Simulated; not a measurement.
Molecular dynamics of C₂H₆N

Input file:

```yaml
crystal:
  periodic: [false, false, false]
  atoms:
    - { symbol: C, position_ang: [-0.438246, 0.612385, -0.547509] }
    - { symbol: C, position_ang: [0.723856, -0.192072, -0.03354] }
    - { symbol: "N", position_ang: [-0.015314, -0.559413, 1.201159] }
    - { symbol: H, position_ang: [-0.871307, 0.311351, 0.737743] }
    - { symbol: H, position_ang: [-1.098956, 0.140324, -1.282889] }
    - { symbol: H, position_ang: [-0.333775, 1.700486, -0.62956] }
    - { symbol: H, position_ang: [1.611065, 0.409341, 0.213879] }
    - { symbol: H, position_ang: [1.038116, -1.04369, -0.656233] }
    - { symbol: H, position_ang: [-0.526842, -1.425013, 0.979848] }
magnetization:
  spin_polarized: true
  initial_magnetization: 1
basis:
  gaussian: { orbitals: def2-SVP }
hamiltonian:
  xc: pbe0
  dispersion: d4
md:
  timestep: 0.5
  n_steps: 200
  ensemble: nve
  temperature: 100.0
  initial_velocities: maxwell_boltzmann
  seed: 12240
```

Launched with:

```bash
$ dft run input.yaml --threads 2 --pin off --max-ram 3072MiB --backend cpu --events-out ev --progress --plain --runs-dir out
```

It starts at the highest image of a converged band. Of that band: The profile has 3 maxima (images 1, 3, 5) with wells between them (images 2, 4): this band takes more than one step, which may be the mechanism or a detour left from its start path. Neighbouring images differ by up to 1.5 eV, so the band resolves the path poorly. A vibrational analysis at the climbing image gives one clearly imaginary mode, 2038i cm⁻¹: a first-order saddle point.

Output, in part (step lines, the closing report, with atoms numbered from 0):

```
md step     0: t =     0.00 fs  T =   100.0 K  F+E_penalty+E_count = -3651.45524122 eV  E_kin = 0.090482 eV  conserved = -3651.36475922 eV  (31 SCF iters)
md step     1: t =     0.50 fs  T =    96.0 K  F+E_penalty+E_count = -3651.45152097 eV  E_kin = 0.086841 eV  conserved = -3651.36467953 eV  (28 SCF iters)
md step     2: t =     1.00 fs  T =    85.2 K  F+E_penalty+E_count = -3651.44157233 eV  E_kin = 0.077094 eV  conserved = -3651.36447875 eV  (27 SCF iters)
md step     3: t =     1.50 fs  T =    71.1 K  F+E_penalty+E_count = -3651.42852491 eV  E_kin = 0.064296 eV  conserved = -3651.36422921 eV  (28 SCF iters)
md step     4: t =     2.00 fs  T =    57.8 K  F+E_penalty+E_count = -3651.41628294 eV  E_kin = 0.052266 eV  conserved = -3651.36401684 eV  (28 SCF iters)
md step     5: t =     2.50 fs  T =    48.9 K  F+E_penalty+E_count = -3651.40817153 eV  E_kin = 0.044258 eV  conserved = -3651.36391344 eV  (27 SCF iters)
md step     6: t =     3.00 fs  T =    46.3 K  F+E_penalty+E_count = -3651.40581396 eV  E_kin = 0.041863 eV  conserved = -3651.36395066 eV  (27 SCF iters)
md step     7: t =     3.50 fs  T =    49.2 K  F+E_penalty+E_count = -3651.40863518 eV  E_kin = 0.044526 eV  conserved = -3651.36410921 eV  (28 SCF iters)
[... lines left out ...]
Total energy: -3651.96814839 eV, -134.2073540606 hartree
Atom 0 at    -0.362716     0.595013    -0.655943 Å, force    -1.038443     1.557609    -2.697769 eV/Å
Atom 1 at     0.684408    -0.149594     0.014951 Å, force     0.080766    -0.444358    -0.470363 eV/Å
Atom 2 at    -0.069139    -0.542048     1.132319 Å, force     1.052612    -0.262199    -0.515417 eV/Å
Atom 3 at     0.121148    -0.310292     2.033717 Å, force     0.934463     0.818825     3.098688 eV/Å
Atom 4 at    -1.039083     0.146953    -1.379590 Å, force     0.148000    -0.756130    -0.316440 eV/Å
Atom 5 at    -0.858643     1.524165    -0.362037 Å, force     0.775442     0.214052     0.780433 eV/Å
Atom 6 at     1.539055     0.416109     0.352948 Å, force     0.612426     0.624365     0.064437 eV/Å
Atom 7 at     1.095004    -1.005203    -0.597903 Å, force    -0.290558     0.528099     0.358354 eV/Å
Atom 8 at    -0.721177    -1.219380     0.986506 Å, force    -2.274708    -2.280263    -0.301923 eV/Å
Dipole moment:     0.013031    -0.169645     0.238288 e Å
```

The steps, from the saved trajectory:

```csv
time (fs),T (K),potential energy less start (eV),conserved less start (meV/atom)
0.0,100,0.000,0.00
3.0,46,0.049,0.09
6.0,47,0.048,0.04
9.0,80,0.019,0.10
12.0,418,-0.286,0.10
15.0,827,-0.656,0.12
18.0,1049,-0.861,-0.22
21.0,919,-0.740,0.13
24.0,1215,-1.011,-0.26
27.0,1382,-1.165,-0.56
30.0,960,-0.776,0.19
33.0,1016,-0.833,-0.53
36.0,875,-0.705,-0.48
39.0,631,-0.479,0.20
42.0,927,-0.754,-0.58
45.0,858,-0.689,-0.39
48.0,666,-0.511,0.13
51.0,891,-0.720,-0.46
54.0,817,-0.652,-0.29
57.0,528,-0.387,0.07
60.0,602,-0.457,-0.26
63.0,605,-0.456,0.12
66.0,1030,-0.843,-0.19
69.0,1187,-0.984,-0.08
72.0,1131,-0.931,0.15
75.0,1207,-1.004,-0.30
78.0,1007,-0.820,0.06
81.0,895,-0.720,-0.07
84.0,689,-0.536,-0.34
87.0,318,-0.196,0.16
90.0,525,-0.386,-0.14
93.0,755,-0.596,-0.38
96.0,609,-0.459,0.09
99.0,716,-0.559,-0.20
```

The run went to its last step. The conserved energy stayed within 0.62 meV per atom of its start (net change -0.087 meV per atom), so the integration is sound. The kinetic energy rose, since the run started high on the potential surface and went downhill. A run of 0.1 ps of so small a system gives no equilibrium averages.

Between its relaxed ends the band would form N3–H4 and break C1–H4. These pairs go: N3–H4 1.31 → 0.95 Å, C1–H4 1.39 → 2.88 Å. In the last frame they stand as after the step (other bonds may differ from the relaxed reactants and products). It ends as one piece, C2H6N. Pairs count as bonded within 1.25 times the sum of covalent radii (0.12 Å more for H–H).

Last frame:

```xyz
9
Properties=species:S:1:pos:R:3
C -0.363 0.595 -0.656
C 0.684 -0.150 0.015
N -0.069 -0.542 1.132
H 0.121 -0.310 2.034
H -1.039 0.147 -1.380
H -0.859 1.524 -0.362
H 1.539 0.416 0.353
H 1.095 -1.005 -0.598
H -0.721 -1.219 0.987
```

Time of the run: 4.9 min on 2 threads of Intel(R) Xeon(R) Platinum 8559C (Emerald Rapids) (shared host), peak memory 0.17 GiB.
